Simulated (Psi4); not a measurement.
# BHLYP/def2-SVP run of C5H10 (3-methyl-1-butene)

Aim: the vertical singlet–triplet gap of C5H10 (3-methyl-1-butene) at BHLYP/def2-SVP, from 2 runs. 

The calculation is run with Psi4 1.11.

1 further run of the same task is left out (set aside as unsound or not needed).

### Step 1. The system as given

The species is C5H10 (15 atoms), meant as a singlet with charge 0. As SMILES, `C=CC(C)C`. The coordinates come from a PBE0-D4/def2-TZVP relaxation. This is one conformer, not always the lowest.

Bond lengths: C1–C2 1.326 Å, C2–C3 1.499 Å, C3–C4 1.528 Å, C3–C5 1.518 Å, C1–H6 1.084 Å, C1–H7 1.084 Å, C2–H8 1.089 Å, C3–H9 1.100 Å, C4–H10 1.093 Å, C4–H11 1.093 Å, C4–H12 1.094 Å, C5–H13 1.092 Å, C5–H14 1.094 Å, C5–H15 1.092 Å. Some angles: C1–C2–C3 127.0°, C2–C3–C4 109.9°, C2–C3–C5 113.9°, C4–C3–C5 111.1°, C1–C2–H8 118.4°, C3–C2–H8 114.6°, C2–C1–H6 121.1°, C2–C1–H7 122.2°, C2–C3–H9 106.5°, C4–C3–H9 107.0°.

### Step 2. The energy at BHLYP/def2-SVP

Input file c5h10_ase.py:

```python
import numpy as np
from ase.calculators.psi4 import Psi4
from ase import Atoms

atoms = Atoms(['C', 'C', 'C', 'C', 'C', 'H', 'H', 'H', 'H', 'H', 'H', 'H', 'H', 'H', 'H'], positions=[
    [-1.650600, 0.611500, 1.131300],
    [-0.550400, -0.127700, 1.102700],
    [0.571800, -0.035700, 0.113600],
    [0.789600, -1.393500, -0.552500],
    [0.391400, 1.059600, -0.922200],
    [-2.409300, 0.455700, 1.889300],
    [-1.838800, 1.396700, 0.407500],
    [-0.426900, -0.902500, 1.858500],
    [1.480200, 0.189200, 0.691400],
    [0.944200, -2.181400, 0.188800],
    [1.663700, -1.370700, -1.208000],
    [-0.080500, -1.667700, -1.155400],
    [0.280400, 2.041400, -0.456600],
    [-0.494200, 0.875200, -1.537200],
    [1.255500, 1.099700, -1.589100],
])
calc = Psi4(atoms=atoms, method='bhhlyp', basis='def2-SVP', memory='1600MB', num_threads=1, charge=0, multiplicity=1, label='psi4-calc')
calc.psi4.set_options({'puream': True, 'e_convergence': 1e-09, 'd_convergence': 1e-08, 'scf_type': 'pk', 'dft_radial_points': 99, 'dft_spherical_points': 590})
atoms.calc = calc

print(f'energy: {atoms.get_potential_energy():.6f} eV')
```

Started as:

```sh
python c5h10_ase.py
```

psi4-calc.dat:

```text
[...]
  Running in c1 symmetry.
[...]
  Nuclear repulsion =  177.632677160204679
[...]
  Multiplicity = 1
[...]
  Nalpha       = 20
  Nbeta        = 20
[...]
    Number of basis functions: 120
[...]
   @RKS iter   1:  -195.95845202141837   -3.63568e-01   5.96993e-03 ADIIS/DIIS
[...]
   @RKS iter  12:  -196.25729658763569    0.00000e+00   2.35586e-09 DIIS
[...]
    Orbital Energies [Eh]
    ---------------------
    Doubly Occupied:
       1A    -10.594258     2A    -10.589853     3A    -10.581807
       4A    -10.581057     5A    -10.579214     6A     -0.924294
       7A     -0.834810     8A     -0.778741     9A     -0.699220
      10A     -0.607608    11A     -0.553017    12A     -0.517589
      13A     -0.509681    14A     -0.462046    15A     -0.445415
      16A     -0.442084    17A     -0.406462    18A     -0.394450
      19A     -0.387106    20A     -0.304406
[...]
  @RKS Final Energy:  -196.25729658763569
   => Energetics <=
    Nuclear Repulsion Energy =            177.6326771602046790
    One-Electron Energy =                -613.8958166407998078
    Two-Electron Energy =                 255.9955152221943990
    DFT Exchange-Correlation Energy =     -15.9896723292349954
    Empirical Dispersion Energy =           0.0000000000000000
    VV10 Nonlocal Energy =                  0.0000000000000000
    Total Energy =                       -196.2572965876356932
[...]
 Multipole Moments:
 ------------------------------------------------------------------------------------
     Multipole            Electronic (a.u.)      Nuclear  (a.u.)        Total (a.u.)
 ------------------------------------------------------------------------------------
 L = 1.  Multiply by 2.5417464519 to convert [e a0] to [Debye]
 Dipole X            :         -0.8816191            1.0199248            0.1383057
 Dipole Y            :          0.1923506           -0.2350153           -0.0426647
 Dipole Z            :          2.0909871           -2.1323147           -0.0413276
 Magnitude           :                                                    0.1505215
[...]
```

Standard output:

```text
energy: -5340.433058 eV
```

Wall time 34 s (1 thread of AMD EPYC 9R14 (Zen 4), shared host); peak memory 0.79 GiB.

### Step 3. The triplet

Input file job.py:

```python
import psi4

psi4.set_memory('1600 MB')
psi4.set_num_threads(1)
psi4.set_output_file('psi4.out', False)

mol = psi4.geometry("""
0 3
C
C 1 1.325773
C 2 1.498705 1 126.96948
C 3 1.527988 2 109.86986 1 -123.86911
C 3 1.518258 2 113.92658 1 1.5689
H 1 1.083727 2 121.05766 3 179.38771
H 1 1.084364 6 116.70918 2 -179.92819
H 2 1.089404 1 118.40206 6 0.29904
H 3 1.099829 2 106.51623 8 -60.35292
H 4 1.092801 3 111.41608 9 60.90823
H 4 1.092818 10 107.98549 3 122.03653
H 4 1.093503 10 107.8053 11 116.59331
H 5 1.092262 3 111.69842 9 -60.28127
H 5 1.093854 13 107.99399 3 122.31242
H 5 1.09226 13 107.91851 14 116.12257
symmetry c1
no_reorient
no_com
""")

options = {'basis': 'def2-SVP', 'reference': 'uks', 'puream': True, 'e_convergence': 1e-09, 'd_convergence': 1e-08, 'scf_type': 'pk', 'dft_radial_points': 99, 'dft_spherical_points': 590, 'maxiter': 200}
psi4.set_options(options)

e, wfn = psi4.energy("bhhlyp", molecule=mol, return_wfn=True)
print('E =', round(e, 9))
```

Started as:

```sh
python job.py
```

psi4.out:

```text
[...]
  Running in c1 symmetry.
[...]
  Nuclear repulsion =  177.632663793573215
[...]
  Multiplicity = 3
[...]
  Nalpha       = 21
  Nbeta        = 19
[...]
    Number of basis functions: 120
[...]
   @UKS iter   1:  -195.77715700456426   -1.82274e-01   5.96361e-03 DIIS/ADIIS
[...]
   @UKS iter  15:  -196.09693921085034   -1.76215e-12   3.35225e-09 DIIS
[...]
   @S^2 Observed:                2.008703713E+00
[...]
    Orbital Energies [Eh]
    ---------------------
    Alpha Occupied:
       1A    -10.592174     2A    -10.584880     3A    -10.580116
       4A    -10.579388     5A    -10.576107     6A     -0.938840
       7A     -0.859044     8A     -0.778818     9A     -0.707077
      10A     -0.617658    11A     -0.559203    12A     -0.520578
      13A     -0.518044    14A     -0.464688    15A     -0.448370
      16A     -0.444281    17A     -0.420751    18A     -0.396728
      19A     -0.386745    20A     -0.377762    21A     -0.145246
    Alpha Virtual:
      22A      0.097287    23A      0.125122    24A      0.138110
      25A      0.147618    26A      0.163042    27A      0.178280
[...]
  @UKS Final Energy:  -196.09693921085034
   => Energetics <=
    Nuclear Repulsion Energy =            177.6326637935732151
    One-Electron Energy =                -613.7016286753753320
    Two-Electron Energy =                 255.9888004804440129
    DFT Exchange-Correlation Energy =     -16.0167748094922295
    Empirical Dispersion Energy =           0.0000000000000000
    VV10 Nonlocal Energy =                  0.0000000000000000
    Total Energy =                       -196.0969392108503371
[...]
 Multipole Moments:
 ------------------------------------------------------------------------------------
     Multipole            Electronic (a.u.)      Nuclear  (a.u.)        Total (a.u.)
 ------------------------------------------------------------------------------------
 L = 1.  Multiply by 2.5417464519 to convert [e a0] to [Debye]
 Dipole X            :          0.9537259           -0.9351037            0.0186222
 Dipole Y            :          1.8936756           -1.9288411           -0.0351655
 Dipole Z            :         -0.9723973            1.0234244            0.0510271
 Magnitude           :                                                    0.0647083
[...]
```

Standard output:

```text
E = -196.096939211
```

Run time: 65 s. Hardware: 1 thread of AMD EPYC 9R14 (Zen 4), shared host; peak memory 0.78 GiB.

### Step 4. Results

Level: BHLYP/def2-SVP.

```
                                        quantity          value
                           singlet: total energy  -196.25730 Eh
                          singlet: dipole moment         0.38 D
                            singlet: HOMO energy       -8.28 eV
                            singlet: LUMO energy        1.84 eV
                          singlet: HOMO–LUMO gap       10.12 eV
                           triplet: total energy  -196.09694 Eh
                          triplet: dipole moment         0.16 D
     triplet: HOMO energy (highest over α and β)       -3.95 eV
      triplet: LUMO energy (lowest over α and β)       -2.43 eV
                                   triplet: ⟨S²⟩          2.009
vertical energy of the triplet above the singlet       4.364 eV
```

At this shape the triplet lies 4.36 eV (421 kJ/mol) above the singlet.
